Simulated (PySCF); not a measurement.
Here is a computed GFN2-xTB geometry (Å):
```
O 
S   1  1.4882
O   2  1.4882  1  112.50
C   2  1.9610  1  100.69  3  -106.48
C   4  1.4897  2  103.70  1    57.80
F   5  1.4073  4  113.96  2   179.97
H   4  1.0881  2  107.74  1   -62.20
H   4  1.0880  2  107.82  1   177.82
H   5  1.0936  4  110.28  2    60.81
H   5  1.0935  4  110.26  2   -60.88
```
Z-matrix in Å and degrees, rows numbered from 1.

Charge -1, singlet.

Read off the bonds between heavy atoms and their formal orders.

O1–S2 (double); S2–O3 (single); S2–C4 (single); C4–C5 (single); C5–F6 (single). Hydrogens: H7, H8 on C4; H9, H10 on C5. The orders are those of one drawing; other resonance forms can be drawn.

Write the SMILES.

`O=[S@]([O-])CCF`, [C2H4FO2S]-.

Name the point group.

Cs (every atom within 0.08 Å of its image).

Describe the place of each heavy atom.

O1/O3: oxygen bonded to S; S2: sulfur bonded to C and 2 O; C4: sp3 carbon bound to sulfur; C5: sp3 C–F carbon; F6: alkyl fluorine.

What is the arrangement about C5?

It has 4 neighbours (C4, F6, H9, H10) and is distorted tetrahedral (angles from 106.1° to 114.0°).

What is the arrangement about S2?

It has 3 neighbours (O1, O3, C4) and is pyramidal (angles 112.5°, 100.8° and 100.7°, sum 313.9°, 0.64 Å off the plane of its three neighbours).

Cost: the PBE0/pcSseg-1 NMR shielding run behind this (10 atoms in its input) needed 9.3 s of wall time on one thread of Arm Neoverse V2, with a peak memory of 0.63 GiB. The host was shared with other jobs, which can slow a run.
